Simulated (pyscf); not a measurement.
# Four-centre exchange: O=Cr(=O)(F)–F + H₂S → O=Cr(=O)(F)–SH + hydrogen fluoride (HF)

Gas phase, singlet surface, charge 0. Bonds broken: Cr2–F4, S6–H7. Bonds formed: Cr2–S6, F4–H7. Optimised with ωB97X-D3(BJ)/def2-SVP in PySCF.

Transition state (Å):

```xyz
8

O      0.2573    -0.7522     1.0753
Cr    -0.9574    -0.6132     0.1728
O     -0.9839    -1.7937    -0.7895
F     -1.8430     1.0902    -0.1417
F     -2.2982    -0.8655     1.2054
S      0.3699     0.7070    -1.4482
H     -0.8910     1.3705    -0.9256
H     -0.2271     0.1799    -2.5362
```

One imaginary mode, 838i cm⁻¹; descent along it reached the two sides named.

```tsv
bond	change	reactant side (Å)	saddle	product side
Cr2–F4	breaks	1.698	1.945	2.8
S6–H7	breaks	1.346	1.518	3.4
Cr2–S6	forms	3.4	2.476	2.180
F4–H7	forms	2.538	1.265	0.930
```

Electronic energies relative to the separated reactants (eV):

```csv
level,barrier,reaction energy,reverse barrier
ωB97X-D3(BJ)/def2-TZVP,0.53,-0.10,0.63
PBE/def2-TZVP,0.45,+0.04,0.41
r²SCAN/def2-TZVP,0.48,+0.07,0.41
B3LYP-D3(BJ)/def2-TZVP,0.56,-0.04,0.60
PBE0-D3(BJ)/def2-TZVP,0.50,-0.08,0.58
M06-2X/def2-TZVP,0.62,-0.13,0.75
ωB97M-D3(BJ)/def2-TZVP,0.67,+0.01,0.66
```

With ωB97M-D3(BJ)/def2-TZVP energies and thermal terms (ideal gas, 1 atm, RRHO with modes under 100 cm⁻¹ raised to 100, one conformer, R ln 2 for chiral ones without a mode under 150 cm⁻¹), in eV:

```tsv
T (K)	ΔH‡	ΔG‡	ΔH	ΔG
298	0.64	1.12	+0.06	+0.06
600	0.66	1.60	+0.09	+0.04
900	0.69	2.07	+0.11	+0.02
1200	0.72	2.52	+0.12	-0.01
```

One saddle was located; it need not be the lowest between these sides.
